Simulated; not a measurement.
Born–Oppenheimer molecular dynamics of H7NSi (9 atoms, charge 0, multiplicity 1). It starts at the highest image of a converged band. Of that band: Beside the main top the profile has a ripple of under 15 meV (maxima at images 4, 8), which may be a very shallow well or noise. Neighbouring images differ by up to 2.0 eV, so the band resolves the path poorly. A vibrational analysis at the climbing image gives one clearly imaginary mode, 1404i cm⁻¹: a first-order saddle point.

Theory: RKS B3LYP-D4/def2-mTZVP.

* ensemble: NVE (velocity Verlet)
* time step: 0.5 fs
* steps asked: 200
* starting velocities drawn for: 100 K
* seed: 9325

Frames 2.5 fs apart, positions in Å, forces in eV/Å.

Velocities at 35 fs (Å/ps):

```
Si 9.29 -0.09 -7.87
H -7.28 3.46 -13.47
H 15.33 3.17 -7.20
H 17.09 -10.76 -2.70
H 15.20 -6.71 -10.46
N -17.08 0.68 14.56
H -4.95 -25.23 12.19
H 7.23 3.70 26.32
H -64.16 25.46 12.22
```

```xyz
9
Properties=species:S:1:pos:R:3:forces:R:3 time_fs=35 energy_less_start_eV=-0.900 T=1095
Si -0.117 -0.016 -0.183 1.28 0.93 -2.66
H 0.208 -0.798 0.942 0.41 -0.69 1.04
H 0.930 1.018 -0.488 0.16 -0.01 0.66
H -1.261 0.762 -0.654 -0.30 0.19 -0.31
H 0.153 -0.803 -1.425 -0.15 -0.50 0.16
N -2.088 0.180 1.240 -0.81 -0.40 2.00
H -2.592 -0.151 0.434 -0.64 0.06 0.11
H -1.972 1.183 1.158 -0.51 0.06 0.21
H -2.589 -0.067 2.134 0.56 0.38 -1.20
9
Properties=species:S:1:pos:R:3:forces:R:3 time_fs=37.5 energy_less_start_eV=-1.041 T=1250
Si -0.092 -0.015 -0.205 1.86 0.44 -2.48
H 0.202 -0.810 0.941 0.20 -0.41 0.74
H 0.971 1.024 -0.486 -0.01 -0.16 0.64
H -1.232 0.743 -0.669 -0.62 0.26 -0.14
H 0.186 -0.833 -1.445 -0.17 -0.28 0.35
N -2.133 0.181 1.281 -1.18 -0.30 1.72
H -2.619 -0.206 0.470 -0.15 0.72 0.33
H -1.972 1.189 1.225 -0.62 -0.37 -0.32
H -2.728 0.007 2.126 0.70 0.10 -0.84
9
Properties=species:S:1:pos:R:3:forces:R:3 time_fs=40 energy_less_start_eV=-1.225 T=1454
Si -0.064 -0.013 -0.233 1.74 -0.30 -1.36
H 0.206 -0.844 0.980 -0.15 0.37 -0.33
H 1.012 1.022 -0.447 -0.08 -0.16 0.48
H -1.236 0.736 -0.692 -0.29 0.01 0.12
H 0.209 -0.880 -1.444 -0.14 -0.09 0.37
N -2.183 0.180 1.329 -0.26 -0.25 0.35
H -2.657 -0.220 0.522 0.05 0.76 -0.09
H -2.006 1.177 1.273 -0.34 0.01 -0.67
H -2.832 0.086 2.077 -0.52 -0.36 1.12
9
Properties=species:S:1:pos:R:3:forces:R:3 time_fs=42.5 energy_less_start_eV=-1.387 T=1633
Si -0.031 -0.012 -0.264 1.03 -0.62 -0.43
H 0.202 -0.858 1.002 -0.33 0.74 -0.86
H 1.049 1.010 -0.379 -0.02 -0.02 0.22
H -1.258 0.731 -0.708 0.26 -0.27 0.31
H 0.224 -0.932 -1.422 -0.05 0.02 0.16
N -2.234 0.179 1.379 -0.61 -0.19 1.11
H -2.693 -0.192 0.568 -0.11 0.24 -0.69
H -2.060 1.165 1.284 -0.03 0.39 -0.56
H -2.959 0.146 2.081 -0.13 -0.30 0.73
9
Properties=species:S:1:pos:R:3:forces:R:3 time_fs=45 energy_less_start_eV=-1.535 T=1796
Si 0.003 -0.013 -0.296 0.38 -0.52 0.06
H 0.180 -0.831 0.976 -0.35 0.58 -0.63
H 1.085 0.998 -0.299 0.05 0.11 -0.07
H -1.265 0.711 -0.706 0.53 -0.32 0.31
H 0.236 -0.985 -1.391 0.09 0.03 -0.17
N -2.288 0.177 1.434 -1.89 0.51 1.13
H -2.735 -0.148 0.580 0.02 -0.06 -0.07
H -2.118 1.172 1.264 0.01 -0.16 0.04
H -3.088 0.188 2.125 1.15 -0.17 -0.61
9
Properties=species:S:1:pos:R:3:forces:R:3 time_fs=47.5 energy_less_start_eV=-1.610 T=1879
Si 0.039 -0.014 -0.328 0.24 -0.12 -0.10
H 0.137 -0.771 0.917 -0.27 -0.05 0.30
H 1.123 0.991 -0.222 0.02 0.10 -0.34
H -1.242 0.673 -0.686 0.35 -0.10 0.12
H 0.253 -1.034 -1.369 0.22 0.09 -0.38
N -2.349 0.177 1.493 -1.45 1.00 -0.78
H -2.775 -0.108 0.588 0.20 -0.36 0.77
H -2.175 1.170 1.247 0.10 -0.45 0.67
H -3.159 0.220 2.142 0.59 -0.11 -0.26
9
Properties=species:S:1:pos:R:3:forces:R:3 time_fs=50 energy_less_start_eV=-1.572 T=1838
Si 0.075 -0.015 -0.359 0.61 0.01 -0.33
H 0.077 -0.714 0.874 -0.20 -0.58 1.07
H 1.162 0.989 -0.165 -0.09 -0.03 -0.54
H -1.200 0.630 -0.660 -0.17 0.29 -0.18
H 0.283 -1.079 -1.369 0.28 0.25 -0.34
N -2.417 0.181 1.549 0.36 0.67 -1.92
H -2.805 -0.090 0.636 -0.06 -0.81 0.43
H -2.225 1.147 1.267 0.36 0.20 0.80
H -3.201 0.245 2.148 -1.08 0.00 1.00
9
Properties=species:S:1:pos:R:3:forces:R:3 time_fs=52.5 energy_less_start_eV=-1.664 T=1938
Si 0.112 -0.017 -0.392 0.68 -0.51 0.49
H 0.007 -0.687 0.889 -0.04 -0.35 0.45
H 1.196 0.986 -0.140 -0.13 -0.12 -0.62
H -1.168 0.604 -0.645 -0.44 0.50 -0.41
H 0.329 -1.107 -1.388 0.26 0.44 -0.15
N -2.483 0.188 1.598 -0.19 0.30 -0.12
H -2.840 -0.119 0.707 -0.35 -0.86 -0.33
H -2.255 1.135 1.333 0.39 0.65 0.48
H -3.293 0.269 2.202 -0.17 -0.05 0.21
9
Properties=species:S:1:pos:R:3:forces:R:3 time_fs=55 energy_less_start_eV=-1.718 T=1998
Si 0.151 -0.020 -0.423 -0.18 -0.85 1.51
H -0.066 -0.681 0.928 0.27 0.10 -0.64
H 1.224 0.977 -0.150 -0.03 -0.07 -0.55
H -1.158 0.605 -0.654 -0.03 0.33 -0.47
H 0.391 -1.111 -1.417 0.21 0.45 -0.04
N -2.551 0.196 1.645 -1.24 0.40 0.74
H -2.891 -0.194 0.766 0.01 0.01 0.14
H -2.264 1.154 1.427 -0.06 -0.23 0.09
H -3.394 0.291 2.269 1.04 -0.14 -0.79
9
Properties=species:S:1:pos:R:3:forces:R:3 time_fs=57.5 energy_less_start_eV=-1.696 T=1974
Si 0.189 -0.024 -0.452 -1.22 -0.66 1.83
H -0.123 -0.670 0.932 0.53 0.24 -1.09
H 1.250 0.964 -0.194 0.17 0.09 -0.38
H -1.149 0.626 -0.690 0.54 0.04 -0.43
H 0.466 -1.089 -1.448 0.16 0.26 -0.07
N -2.623 0.206 1.696 -0.43 0.04 0.08
H -2.942 -0.269 0.833 0.41 0.81 0.53
H -2.275 1.161 1.526 -0.32 -0.76 -0.36
H -3.444 0.304 2.297 0.16 -0.06 -0.12
9
Properties=species:S:1:pos:R:3:forces:R:3 time_fs=60 energy_less_start_eV=-1.714 T=1994
Si 0.224 -0.030 -0.476 -1.54 -0.12 1.35
H -0.149 -0.646 0.875 0.58 0.05 -0.73
H 1.285 0.956 -0.259 0.25 0.18 -0.17
H -1.110 0.651 -0.752 0.71 -0.11 -0.38
H 0.549 -1.051 -1.484 0.09 -0.01 -0.14
N -2.697 0.216 1.747 0.88 -0.63 0.18
H -2.972 -0.301 0.924 0.24 0.48 -0.38
H -2.302 1.130 1.604 0.03 0.04 -0.68
H -3.488 0.316 2.321 -1.25 0.13 0.94
9
Properties=species:S:1:pos:R:3:forces:R:3 time_fs=62.5 energy_less_start_eV=-1.789 T=2076
Si 0.257 -0.036 -0.498 -0.79 0.60 0.00
H -0.142 -0.621 0.778 0.33 -0.44 0.37
H 1.335 0.958 -0.335 0.09 0.05 0.03
H -1.031 0.670 -0.836 0.42 -0.05 -0.34
H 0.638 -1.014 -1.528 -0.02 -0.17 -0.08
N -2.768 0.223 1.799 -0.21 -0.51 1.81
H -2.989 -0.307 0.994 -0.13 -0.13 -1.03
H -2.328 1.101 1.644 0.16 0.59 -0.54
H -3.589 0.333 2.388 0.13 0.06 -0.21
```

Of the whole run (100 fs, mean temperature of the second half 2009 K): The conserved energy stayed within 0.13 meV per atom of its start (net change 0.01 meV per atom), so the integration is sound. The kinetic energy rose, since the run started high on the potential surface and went downhill. It ends in pieces (H3N + H4Si), so much of that is their flight and rotation, not heat. A run of 0.1 ps of so small a system gives no equilibrium averages. The orbitals stay closed-shell, which can raise the energy where a bond breaks towards radicals; this wasn't checked here.

The run took 6.6 min on 1 thread of Intel(R) Xeon(R) Platinum 8175M CPU @ 2.50GHz (Skylake/Cascade Lake), with other jobs on the host, peak memory 0.13 GiB.
